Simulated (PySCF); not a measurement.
Ligands exchanged one at a time, C Br-H. All species are isolated molecules in the gas phase. Strings in code marks are SMILES.

The HOMO from two functionals at the same geometries (ωB97X-D3(BJ)/def2-TZVP), both in PySCF: PBE-D3(BJ)/def2-TZVP and ωB97X-D3(BJ)/def2-TZVP. 

| species | ωB97X-D3(BJ)/def2-TZVP (eV) |
|---|---|
| 0 of 4 Br replaced by H (`BrC(Br)(Br)Br`) | -10.64 |
| 1 of 4 Br replaced by H (`C(Br)(Br)Br`) | -10.50 |
| 2 of 4 Br replaced by H | -10.53 |
| 4 of 4 Br replaced by H (`C`) | -13.66 |

Task: What does PBE-D3(BJ)/def2-TZVP give for each?

Result: 
- 0 of 4 Br replaced by H (`BrC(Br)(Br)Br`): -6.93
- 1 of 4 Br replaced by H (`C(Br)(Br)Br`): -6.80
- 2 of 4 Br replaced by H: -6.87
- 4 of 4 Br replaced by H (`C`): -9.43
Over these rows, drawn at random from the members with no instability flagged (it was tested for open shells, ions and some series alone), PBE minus ωB97X-D3(BJ): mean +3.83 eV, from +3.66 eV to +4.23 eV.
